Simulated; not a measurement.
Input:

```yaml
crystal:
  periodic: [false, false, false]
  atoms:
    - { symbol: Al, position_ang: [0.004805, 0.050957, -0.085173] }
    - { symbol: H, position_ang: [0.009075, 0.167572, 1.481591] }
    - { symbol: "N", position_ang: [1.544368, 0.09614, -0.979909] }
    - { symbol: H, position_ang: [1.648383, -0.03155, -1.978312] }
    - { symbol: H, position_ang: [2.442924, 0.281685, -0.553626] }
    - { symbol: "N", position_ang: [-1.53319, -0.133038, -0.965568] }
    - { symbol: H, position_ang: [-2.436115, -0.232454, -0.519484] }
    - { symbol: H, position_ang: [-1.635755, -0.173583, -1.971791] }
    - { symbol: H, position_ang: [-0.044495, -0.025728, 3.332273] }
magnetization:
  spin_polarized: true
  initial_magnetization: 1
basis:
  gaussian: { orbitals: "6-31G*" }
hamiltonian:
  xc: b3lyp
  dispersion: d4
relax:
  f_tol: 0.03
  max_steps: 50
```

Command:

```bash
$ dft run input.yaml --threads 1 --pin off --max-ram 2048MiB --backend cpu --events-out ev --progress --plain --runs-dir out
```

Hardware: 1 thread of Arm Neoverse V2 (shared host).

Roughly how long does this run take, and how much memory?

22 s, with a peak of 0.15 GiB, for 7 ionic steps.
